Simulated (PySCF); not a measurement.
Isomers of C4H12Si, from PBE0-D3(BJ)/def2-SVP geometry optimisation, gas phase in PySCF. One conformer each, no zero-point energy, no frequencies.

Question: Which is lowest in electronic energy at this level?
A. Si(tBu)H3, `[H][Si]([H])([H])C(C)(C)C`: A = 4321, B = 2819, C = 2819 MHz, dipole 0.82 D
B. SiHMe2Et, `CC[SiH](C)C`: A = 5094, B = 2494, C = 1879 MHz, dipole 0.62 D
C. `[Si](C)(C)(C)C`: A = 3082, B = 3079, C = 3077 MHz, dipole 0.00 D
D. `[CH3:1][CH2:2][CH2:3][SiH2:4][CH3:5]` with C1–C2–C3–Si4 179°, C2–C3–Si4–C5 -61°: A = 7955, B = 1692, C = 1522 MHz, dipole 0.81 D

Answer: C. That is `C[Si](C)(C)C`, 11.4 kcal/mol below the next.

```
                   SMILES                           mapped SMILES      E (Eh)  relative (kcal/mol)  relative (kJ/mol)  dipole (D)
             C[Si](C)(C)C  [CH3:1][Si:2]([CH3:3])([CH3:4])[CH3:5]  -448.66900                  0.0                0.0        0.00
          [H][Si](C)(C)CC                                       –  -448.65081                 11.4               47.7        0.62
               CCC[SiH2]C    [CH3:1][CH2:2][CH2:3][SiH2:4][CH3:5]  -448.63734                 19.9               83.1        0.81
[H][Si]([H])([H])C(C)(C)C                                       –  -448.62312                 28.8              120.5        0.82
```

Time and hardware: 4 timed runs behind this (PBE0-D3(BJ)/def2-SVP geometry optimisation; inputs of 17 atoms) took 30 to 37 s of wall time each, on one thread of various Arm Neoverse and Intel Xeon processors. The hosts were shared, so the times are rough.
